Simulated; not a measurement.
**H2O (singlet): trial inputs and their diagnosis**

2 inputs are run for H2O (singlet) as typed; the log has to tell whether the result can be used and what must change.

Program: an electronic-structure code, Gaussian basis. Level of theory: the settings change from run to run. These are calculated values, not measurements.

12 further runs of the same task are left out: 1 for a mislabelled method, 3 that didn't finish, 8 set aside as unsound or not needed.

### Step 1. What is computed

The geometry is a PBE0/def2-TZVP stationary point (not a proven minimum).

3 atoms, charge 0, spin multiplicity 1.

Atoms are counted from 1 here; the program's logs count them from 0.

Bond lengths: O1–H2 0.960 Å, O1–H3 0.960 Å. Angles: H2–O1–H3 105.1°.

### Step 2. Attempt 1

The input, in.yaml:

```yaml
crystal:
  periodic: [false, false, false]
  atoms:
    - {symbol: O, position_ang: [0.000000, -0.065318, 0.000000]}
    - {symbol: H, position_ang: [0.000000, 0.518410, -0.761550]}
    - {symbol: H, position_ang: [0.000000, 0.518410, 0.761550]}
basis:
  gaussian: {orbitals: def2-SVP}
correlation: {active_space: {window: {electrons: 2, orbitals: 2}, places: [1, 2]}}
```

Launch:

```sh
> dft run in.yaml --threads 1 --pin off --events-out ev --progress --plain --max-ram 2393MiB
```

What it wrote:

```text
Error: invalid value for `correlation.active_space`: name one of window, places and ras
```

It took 0.03 s on 1 thread of Intel Xeon 6975P-C, shared host.

Diagnosis: The run was refused. The active space is defined twice. Cure: keep one definition.

### Step 3. Attempt 2

The input, in.yaml:

```yaml
crystal:
  periodic: [false, false, false]
  atoms:
    - {symbol: O, position_ang: [0.000000, -0.065318, 0.000000]}
    - {symbol: H, position_ang: [0.000000, 0.518410, -0.761550]}
    - {symbol: H, position_ang: [0.000000, 0.518410, 0.761550]}
basis:
  gaussian: {orbitals: def2-TZVP}
magnetization: {spin_polarized: false, initial_magnetization: 1}
hamiltonian: {xc: hf}
output: {orbitals: {seedname: orbitals}}
```

The command is unchanged.

What it wrote:

```text
Error: a molecule whose nuclei and cores have a total charge of 10 cannot have a net charge of 0 together with 1 unpaired electrons
```

Run time: 0.03 s. Hardware: 1 thread of Intel Xeon 6975P-C, shared host.

What is wrong: The run was refused. The number of unpaired electrons doesn't fit the electron count. To mend it, make charge and initial_magnetization agree.

### Step 4. How the runs ended

| attempt | level | ended | cause | time |
| --- | --- | --- | --- | --- |
| 1 | CASSCF(2,2)/def2-SVP | refused | the active space is defined twice | 0.03 s |
| 2 | HF/def2-TZVP | refused | the number of unpaired electrons doesn't fit the electron count | 0.03 s |

2 refused.
